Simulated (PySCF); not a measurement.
Highest orbital energy against ionisation energy along the halogens

Calculated with PySCF 2.14, no spin-orbit coupling. Each cell gives −ε(HOMO) / ΔSCF in eV; NIST values include spin-orbit coupling, (s) semi-empirical, (t) theoretical.

```csv
species,UHF,LDA,PBE,PBE0,r2SCAN,NIST (lowest levels)
"F (aug-cc-pVTZ with one added diffuse shell each of s, p, d, f type, non-relativistic)",18.511 / 15.671,10.378 / 17.969,10.312 / 17.666,12.575 / 17.458,10.803 / 17.558,17.423
"Cl (aug-cc-pV(T+d)Z with one added diffuse shell each of s, p, d, f type, non-relativistic)",13.091 / 11.773,8.217 / 13.205,8.139 / 12.977,9.609 / 12.961,8.470 / 13.009,12.968
"Br (aug-cc-pVTZ-PP with one added diffuse shell each of s, d, f type with ECP10MDF, ECP)",11.777 / 10.718,7.535 / 12.032,7.410 / 11.753,8.729 / 11.768,7.743 / 11.835,11.814
"I (aug-cc-pVTZ-PP with one added diffuse shell each of d, f type with ECP28MDF, ECP)",10.407 / 9.546,6.852 / 10.784,6.709 / 10.498,7.859 / 10.525,6.986 / 10.531,10.451
"At (aug-cc-pVTZ-PP with one added diffuse shell each of d, f type with ECP60MDF, ECP)",9.770 / 8.985,6.512 / 10.259,6.341 / 9.953,7.417 / 9.966,6.589 / 9.930,9.318
```

Q: How far is −ε(HOMO) from ΔSCF on average for each method, and why?

A: UHF 1.37 eV; LDA -4.95 eV; PBE -4.79 eV; PBE0 -3.30 eV; r2SCAN -4.45 eV. Hartree-Fock orbital energies lack relaxation and so exceed the ΔSCF value; semilocal functionals have convex E(N) from self-interaction, so their HOMO lies far too high; exact exchange moves hybrids part of the way back.
